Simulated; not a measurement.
Elastic constant C11 of B20 (FeSi-type) RuSi at several levels of theory

No measured value is used here.

```tsv
level (code)	value (GPa)	cell (Å³/atom)
LDA	337	12.68
PBE	294	13.28
PBEsol	331	12.89
r²SCAN	323	13.02
```

Each level is taken at its own relaxed cell. Cutoffs differ between the levels. The program's density-functional and Hartree–Fock values are scalar-relativistic unless marked +SOC, with PAW data made under PBE.

The program is an electronic-structure code.
